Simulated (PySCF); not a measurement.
An unknown gives this computed stick spectrum. Theory: TDDFT CAM-B3LYP/def2-SVPD, vertical, gas phase, core orbitals frozen in the response (PySCF). Geometries: PBE0-D3(BJ)/def2-SVP, one conformer each.

| state | ν̃ (cm⁻¹) | f | main configurations (H = HOMO, L = LUMO) |
| --- | --- | --- | --- |
| S1 | 71120 | 0.035 | H→L (82%) |
| S2 | 76120 | 0.025 | H→L+2 (58%), H→L+3 (15%), H→L (14%) |
| S3 | 79290 | 0.0002 | H→L+1 (92%) |
| S4 | 83440 | 0.047 | H→L+3 (58%), H→L+4 (16%) |
| S5 | 83780 | 0.0022 | H-1→L (66%), H-1→L+2 (20%) |
| S6 | 84650 | 0.017 | H→L+4 (51%), H→L+2 (16%), H-2→L (11%) |
| S7 | 85030 | 0.059 | H-2→L (61%), H→L+4 (18%) |
| S8 | 85860 | 0.0001 | H-3→L (70%), H-3→L+2 (8%) |
| S9 | 88350 | 0.0079 | H-4→L (45%), H→L+5 (10%), H→L+7 (10%) |
| S10 | 89240 | 0.093 | H-2→L+2 (44%), H→L+7 (11%) |

Question: Which candidate is it?
A. BMe2(OAc), `CC1OB(C)(C)<-O=1`
B. anisole, `COc1ccccc1`
C. B(OMe2)F3, `CO(C)->B(F)(F)F`

Answer: C. Its S1, at 8.82 eV, is the highest among the candidates; the nearest of the others has S1 at 7.04 eV. S1 is HOMO→LUMO (82%). Löwdin shares by element: HOMO oxygen 52%, carbon 20%, fluorine 6% or more (atoms not listed hold the other 22%); LUMO carbon 34%, boron 14%, hydrogen 11% or more (atoms not listed hold the other 41%). At the same level the other candidates give, for their lowest levels:
- `COc1ccccc1`: 5.18 eV (f 0.032); 5.94 eV (f 0.076); 6.44 eV (f 0.005); 6.89 eV (f 0.022); 6.93 eV (f 0.691); T1 4.00 eV; HOMO -7.64, LUMO 0.82 eV
- `CC1OB(C)(C)<-O=1`: 7.04 eV (f 0.000); 7.25 eV (f 0.101); 7.30 eV (f 0.006); 8.03 eV (f 0.049); 8.18 eV (f 0.033); T1 5.93 eV; HOMO -9.89, LUMO 0.52 eV
Triplets come from the Tamm–Dancoff approximation.


Run times: 3 timed runs behind this (TDDFT CAM-B3LYP/def2-SVPD; inputs of 13 to 16 atoms) took 62 s to 2 min of wall time each, on one thread of Arm Neoverse V1 or Intel Xeon at 2.5 GHz (where recorded). Some hosts were shared, so the times are rough.
